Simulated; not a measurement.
**Rock-salt PbTe: LA phonon frequency at L by level of theory**

No measured value is used here.

| level (code) | value (cm⁻¹) | cell (Å³/atom) |
|---|---|---|
| LDA | 93 | 32.46 |
| PBE | 87 | 35.44 |
| PBE+SOC | 84 | 35.33 |
| r²SCAN | [?] | 34.88 |
| B3LYP (VWN-RPA form) | 87 | 36.98 |

**Question.** Fill in the missing entries.

**Answer.** 
- r²SCAN, value (cm⁻¹): 90

Density-functional levels without +SOC have no spin–orbit coupling. PBE+SOC: the solid has no gap at this level, which affects its response. Each level is taken at its own relaxed cubic cell. Under PBE+SOC and B3LYP this cell is a symmetry-held structure, not a minimum: the transverse optical modes at Γ are imaginary. Cutoffs and k meshes differ between the levels. The program's density-functional and Hartree–Fock values are scalar-relativistic unless marked +SOC, with PAW data made under PBE.
